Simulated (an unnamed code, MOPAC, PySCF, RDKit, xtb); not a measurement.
Complex: CH4 (SMILES C) (first 5 atoms) with C2H6 (SMILES CC); geometry from B3LYP-D3(BJ)/def2-TZVP.
(charge 0, multiplicity 1):
```xyz
13

C     -0.02753     0.02288     0.12921
H     -0.98491    -0.49550     0.09257
H      0.26732     0.31150    -0.87885
H     -0.11932     0.91198     0.75091
H      0.72671    -0.63828     0.55383
C     -0.39608    -0.65552     3.93209
C      0.43051     0.62683     3.90601
H      0.20083    -1.50538     4.26968
H     -0.78317    -0.89724     2.94073
H     -1.24961    -0.56372     4.60698
H      0.81642     0.87108     4.89784
H     -0.16575     1.47627     3.56629
H      1.28480     0.53489     3.23262
```

```json
[
 {"level": "MMFF94", "interaction energy (kJ/mol)": "-2.1", "minus MP2/CBS(aug-cc-pVDZ, aug-cc-pVTZ) + ΔCCSD(T)/aug-cc-pVDZ": "1.4", "cost": "-"},
 {"level": "GFN-FF", "interaction energy (kJ/mol)": "-2.7", "minus MP2/CBS(aug-cc-pVDZ, aug-cc-pVTZ) + ΔCCSD(T)/aug-cc-pVDZ": "0.7", "cost": "-"},
 {"level": "AM1", "interaction energy (kJ/mol)": "0.0", "minus MP2/CBS(aug-cc-pVDZ, aug-cc-pVTZ) + ΔCCSD(T)/aug-cc-pVDZ": "3.5", "cost": "-"},
 {"level": "GFN1-xTB", "interaction energy (kJ/mol)": "-2.1", "minus MP2/CBS(aug-cc-pVDZ, aug-cc-pVTZ) + ΔCCSD(T)/aug-cc-pVDZ": "1.4", "cost": "-"},
 {"level": "HF/3-21G (no counterpoise)", "interaction energy (kJ/mol)": "1.0", "minus MP2/CBS(aug-cc-pVDZ, aug-cc-pVTZ) + ΔCCSD(T)/aug-cc-pVDZ": "4.4", "cost": "-"},
 {"level": "HF/6-31G* (no counterpoise)", "interaction energy (kJ/mol)": "2.0", "minus MP2/CBS(aug-cc-pVDZ, aug-cc-pVTZ) + ΔCCSD(T)/aug-cc-pVDZ": "5.4", "cost": "-"},
 {"level": "HF/aug-cc-pVDZ", "interaction energy (kJ/mol)": "2.6", "minus MP2/CBS(aug-cc-pVDZ, aug-cc-pVTZ) + ΔCCSD(T)/aug-cc-pVDZ": "6.0", "cost": "-"},
 {"level": "SVWN5/def2-TZVPPD", "interaction energy (kJ/mol)": "-5.6", "minus MP2/CBS(aug-cc-pVDZ, aug-cc-pVTZ) + ΔCCSD(T)/aug-cc-pVDZ": "-2.1", "cost": "×0.8"},
 {"level": "PBE/def2-TZVPPD", "interaction energy (kJ/mol)": "-0.5", "minus MP2/CBS(aug-cc-pVDZ, aug-cc-pVTZ) + ΔCCSD(T)/aug-cc-pVDZ": "2.9", "cost": "×1"},
 {"level": "PBE-D3(BJ)/def2-TZVPPD", "interaction energy (kJ/mol)": "-4.2", "minus MP2/CBS(aug-cc-pVDZ, aug-cc-pVTZ) + ΔCCSD(T)/aug-cc-pVDZ": "-0.8", "cost": "×1"},
 {"level": "PBE-D4/def2-TZVPPD", "interaction energy (kJ/mol)": "-4.0", "minus MP2/CBS(aug-cc-pVDZ, aug-cc-pVTZ) + ΔCCSD(T)/aug-cc-pVDZ": "-0.5", "cost": "×1"},
 {"level": "BLYP/def2-TZVPPD", "interaction energy (kJ/mol)": "3.6", "minus MP2/CBS(aug-cc-pVDZ, aug-cc-pVTZ) + ΔCCSD(T)/aug-cc-pVDZ": "7.1", "cost": "×1"},
 {"level": "BLYP-D3(BJ)/def2-TZVPPD", "interaction energy (kJ/mol)": "-2.8", "minus MP2/CBS(aug-cc-pVDZ, aug-cc-pVTZ) + ΔCCSD(T)/aug-cc-pVDZ": "0.7", "cost": "×1"},
 {"level": "BLYP-D4/def2-TZVPPD", "interaction energy (kJ/mol)": "-2.3", "minus MP2/CBS(aug-cc-pVDZ, aug-cc-pVTZ) + ΔCCSD(T)/aug-cc-pVDZ": "1.1", "cost": "×1"},
 {"level": "BP86/6-31G* (no counterpoise)", "interaction energy (kJ/mol)": "2.8", "minus MP2/CBS(aug-cc-pVDZ, aug-cc-pVTZ) + ΔCCSD(T)/aug-cc-pVDZ": "6.3", "cost": "-"},
 {"level": "revPBE-D3(BJ)/def2-TZVPPD", "interaction energy (kJ/mol)": "-3.8", "minus MP2/CBS(aug-cc-pVDZ, aug-cc-pVTZ) + ΔCCSD(T)/aug-cc-pVDZ": "-0.3", "cost": "×1"},
 {"level": "revPBE-D4/def2-TZVPPD", "interaction energy (kJ/mol)": "-3.3", "minus MP2/CBS(aug-cc-pVDZ, aug-cc-pVTZ) + ΔCCSD(T)/aug-cc-pVDZ": "0.2", "cost": "×1"},
 {"level": "r2SCAN/def2-TZVPPD", "interaction energy (kJ/mol)": "-1.4", "minus MP2/CBS(aug-cc-pVDZ, aug-cc-pVTZ) + ΔCCSD(T)/aug-cc-pVDZ": "2.0", "cost": "×2"},
 {"level": "r2SCAN-D3(BJ)/def2-TZVPPD", "interaction energy (kJ/mol)": "-3.1", "minus MP2/CBS(aug-cc-pVDZ, aug-cc-pVTZ) + ΔCCSD(T)/aug-cc-pVDZ": "0.3", "cost": "×2"},
 {"level": "r2SCAN-D4/def2-TZVPPD", "interaction energy (kJ/mol)": "-2.9", "minus MP2/CBS(aug-cc-pVDZ, aug-cc-pVTZ) + ΔCCSD(T)/aug-cc-pVDZ": "0.6", "cost": "×2"},
 {"level": "B3LYP/3-21G (no counterpoise)", "interaction energy (kJ/mol)": "-0.2", "minus MP2/CBS(aug-cc-pVDZ, aug-cc-pVTZ) + ΔCCSD(T)/aug-cc-pVDZ": "3.3", "cost": "-"},
 {"level": "B3LYP/6-31G*", "interaction energy (kJ/mol)": "2.2", "minus MP2/CBS(aug-cc-pVDZ, aug-cc-pVTZ) + ΔCCSD(T)/aug-cc-pVDZ": "5.7", "cost": "-"},
 {"level": "B3LYP/6-31G* (no counterpoise)", "interaction energy (kJ/mol)": "0.9", "minus MP2/CBS(aug-cc-pVDZ, aug-cc-pVTZ) + ΔCCSD(T)/aug-cc-pVDZ": "4.4", "cost": "-"},
 {"level": "B3LYP-D3(BJ)/def2-TZVPPD", "interaction energy (kJ/mol)": "-3.3", "minus MP2/CBS(aug-cc-pVDZ, aug-cc-pVTZ) + ΔCCSD(T)/aug-cc-pVDZ": "0.2", "cost": "×2"},
 {"level": "PBE0/def2-TZVPPD", "interaction energy (kJ/mol)": "-0.3", "minus MP2/CBS(aug-cc-pVDZ, aug-cc-pVTZ) + ΔCCSD(T)/aug-cc-pVDZ": "3.2", "cost": "×1"},
 {"level": "PBE0-D3(BJ)/def2-TZVPPD", "interaction energy (kJ/mol)": "-3.8", "minus MP2/CBS(aug-cc-pVDZ, aug-cc-pVTZ) + ΔCCSD(T)/aug-cc-pVDZ": "-0.3", "cost": "×1"},
 {"level": "BHLYP-D3(BJ)/def2-TZVPPD", "interaction energy (kJ/mol)": "-3.4", "minus MP2/CBS(aug-cc-pVDZ, aug-cc-pVTZ) + ΔCCSD(T)/aug-cc-pVDZ": "0.0", "cost": "×1"},
 {"level": "M06-2X/def2-TZVPPD", "interaction energy (kJ/mol)": "-2.6", "minus MP2/CBS(aug-cc-pVDZ, aug-cc-pVTZ) + ΔCCSD(T)/aug-cc-pVDZ": "0.8", "cost": "-"},
 {"level": "CAM-B3LYP/def2-TZVPPD", "interaction energy (kJ/mol)": "0.1", "minus MP2/CBS(aug-cc-pVDZ, aug-cc-pVTZ) + ΔCCSD(T)/aug-cc-pVDZ": "3.6", "cost": "×2"},
 {"level": "CAM-B3LYP-D4/def2-TZVPPD", "interaction energy (kJ/mol)": "-3.2", "minus MP2/CBS(aug-cc-pVDZ, aug-cc-pVTZ) + ΔCCSD(T)/aug-cc-pVDZ": "0.2", "cost": "×2"},
 {"level": "B2PLYP/def2-TZVPPD", "interaction energy (kJ/mol)": "0.0", "minus MP2/CBS(aug-cc-pVDZ, aug-cc-pVTZ) + ΔCCSD(T)/aug-cc-pVDZ": "3.4", "cost": "×3"},
 {"level": "B2PLYP-D3(BJ)/def2-TZVPPD", "interaction energy (kJ/mol)": "-2.7", "minus MP2/CBS(aug-cc-pVDZ, aug-cc-pVTZ) + ΔCCSD(T)/aug-cc-pVDZ": "0.8", "cost": "×3"},
 {"level": "B2PLYP-D4/def2-TZVPPD", "interaction energy (kJ/mol)": "-2.6", "minus MP2/CBS(aug-cc-pVDZ, aug-cc-pVTZ) + ΔCCSD(T)/aug-cc-pVDZ": "0.9", "cost": "×3"},
 {"level": "MP2/6-31G* (no counterpoise)", "interaction energy (kJ/mol)": "-1.4", "minus MP2/CBS(aug-cc-pVDZ, aug-cc-pVTZ) + ΔCCSD(T)/aug-cc-pVDZ": "2.1", "cost": "-"},
 {"level": "MP2/aug-cc-pVDZ", "interaction energy (kJ/mol)": "-2.6", "minus MP2/CBS(aug-cc-pVDZ, aug-cc-pVTZ) + ΔCCSD(T)/aug-cc-pVDZ": "0.9", "cost": "-"},
 {"level": "MP2/aug-cc-pVTZ", "interaction energy (kJ/mol)": "-3.1", "minus MP2/CBS(aug-cc-pVDZ, aug-cc-pVTZ) + ΔCCSD(T)/aug-cc-pVDZ": "0.3", "cost": "×1"},
 {"level": "MP2/CBS(aug-cc-pVDZ, aug-cc-pVTZ)", "interaction energy (kJ/mol)": "-3.3", "minus MP2/CBS(aug-cc-pVDZ, aug-cc-pVTZ) + ΔCCSD(T)/aug-cc-pVDZ": "0.1", "cost": "-"},
 {"level": "SCS-MP2/aug-cc-pVTZ", "interaction energy (kJ/mol)": "-1.8", "minus MP2/CBS(aug-cc-pVDZ, aug-cc-pVTZ) + ΔCCSD(T)/aug-cc-pVDZ": "1.6", "cost": "-"},
 {"level": "CCSD/aug-cc-pVDZ", "interaction energy (kJ/mol)": "-2.1", "minus MP2/CBS(aug-cc-pVDZ, aug-cc-pVTZ) + ΔCCSD(T)/aug-cc-pVDZ": "1.4", "cost": "-"},
 {"level": "MP2/CBS(aug-cc-pVDZ, aug-cc-pVTZ) + ΔCCSD(T)/aug-cc-pVDZ", "interaction energy (kJ/mol)": "-3.5", "minus MP2/CBS(aug-cc-pVDZ, aug-cc-pVTZ) + ΔCCSD(T)/aug-cc-pVDZ": "0.0", "cost": "×9"}
]
```

 The comparison column counts from a level with limits of its own.

The rows run from -5.6 (SVWN5/def2-TZVPPD) to 3.6 kJ/mol (BLYP/def2-TZVPPD). From aug-cc-pVDZ to aug-cc-pVTZ MP2 changes by -0.5. The dispersion term adds -3.7 in PBE-D3(BJ), -3.4 in PBE-D4, -6.4 in BLYP-D3(BJ). The 8 functionals in def2-TZVPPD without D3 or D4 span 9.2, from SVWN5 to BLYP.

Counterpoise-corrected where a basis set is named; no monomer relaxation. Rows marked so take none.

Correlated levels freeze the cores. CBS(a, b) extrapolates the correlation energy as X⁻³ and adds the Hartree–Fock energy of set b. Rows in 3-21G, 6-31G* carry no dispersion term and start afresh at each structure (6-31G* with six Cartesian d functions). MP2/6-31G* freezes PySCF's default core. The state that AM1 reach isn't checked.

Programs: unnamed code (Gaussian basis) for Hartree–Fock, density functionals and correlated methods; MOPAC for AM1 (differences of heats of formation); PySCF for 3-21G rows, 6-31G* rows, M06-2X, the dispersion terms; RDKit for the force fields; xtb for the GFN methods. Values without a source in brackets are computed.

Costs are rough ratios of core time to PBE/def2-TZVPPD (about 6 s over the structures, on one shared machine); a dash marks a level with no comparable run of its own.

The unnamed code is a quantum-chemistry and plane-wave program.
